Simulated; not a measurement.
Reaction (substitution at a C–O bond): `C#COC(C)O` + NH₃ → `CC(N)O` + `C#CO`

Program: an electronic-structure code. Geometries: PBE0-D4/def2-TZVP. ΔE: electronic, gas phase. CCSD(T)/CBS is the MP2 limit (def2-TZVPP, def2-QZVPP) plus CCSD(T) − MP2 in def2-TZVPP, frozen cores. This one scheme is used for every species. Functionals use def2-TZVPP. HSE06 is defined as in plane-wave codes. One conformer a species, not always the lowest.

`C#COC(C)O`:

Cartesian coordinates in Å:
```
C 1.270 -2.659 0.468
C 0.793 -1.686 -0.043
O 0.297 -0.648 -0.636
C -0.082 0.449 0.237
C -0.355 1.612 -0.676
O -1.145 0.097 1.037
H 1.683 -3.527 0.920
H 0.758 0.631 0.912
H -1.170 1.365 -1.363
H -0.641 2.481 -0.082
H 0.528 1.856 -1.266
H -1.936 0.028 0.492
```

NH₃:

```xyz
4

N    -0.233    0.158   -0.005
H     0.204    0.107   -0.916
H     0.458    0.527    0.637
H    -0.429   -0.792    0.284
```

`CC(N)O`:

Z-matrix (Å, degrees):
```
C
C 1 1.510
H 1 1.090 2 110.4
H 1 1.090 2 110.2 3 121.1
H 1 1.093 2 109.7 3 -119.0
N 2 1.435 1 110.4 3 -179.5
O 2 1.426 1 106.0 3 55.8
H 2 1.098 1 109.8 3 -61.9
H 6 1.012 2 112.1 1 175.4
H 6 1.013 2 110.5 1 -63.8
H 7 0.961 2 108.3 1 -175.5
```

`C#CO`:

Cartesian coordinates in Å:
```
C -0.713 0.219 -0.826
C 0.037 0.136 0.104
O 0.839 0.119 1.129
H -1.377 0.288 -1.652
H 1.213 -0.762 1.245
```

Q: Is it downhill or uphill in electronic energy at CCSD(T)/CBS, and by how much? (Best estimate.)

A: Computed: Uphill: ΔE = +10.3 kJ/mol.

Q: What do these levels give: PBE-D4, r2SCAN0-D4, r2SCAN0, HSE06, MP2/def2-SVP, CCSD/def2-SVP? (Estimate.)

A: The calculation gave: PBE-D4 10.6, r2SCAN0-D4 11.5, r2SCAN0 10.6, HSE06 7.3, MP2/def2-SVP 7.1, CCSD/def2-SVP 6.1 kJ/mol.

Largest T1 diagnostic among the species: 0.013.

Leaving LDA and LC-ωPBE aside and taking each functional with its dispersion term where it has one, the values, not all of them listed here, spread over 6.3 kJ/mol, from PBE-QIDH to B97M-V.

Wall times of runs on species here (4 to 12 atoms): PBE0-D4/def2-TZVPP single point (4 runs), 0.45 to 3 s each; PBE-D4/def2-TZVPP single point (4 runs), 0.5 to 2.8 s each; r2SCAN0-D4/def2-TZVPP single point (4 runs), 0.86 to 20 s each; PBE0-D4/def2-TZVP relaxation (4 runs), 2.4 to 37 s each; MP2/def2-QZVPP single point (2 runs), 27 to 31 s each; PBE0-D4/def2-TZVP vibrational analysis (4 runs), 7.5 s to 6.3 min each. They ran on 2 to 4 threads of various AMD EPYC and Arm Neoverse processors (where recorded). Some hosts were shared, and the program was a development build.
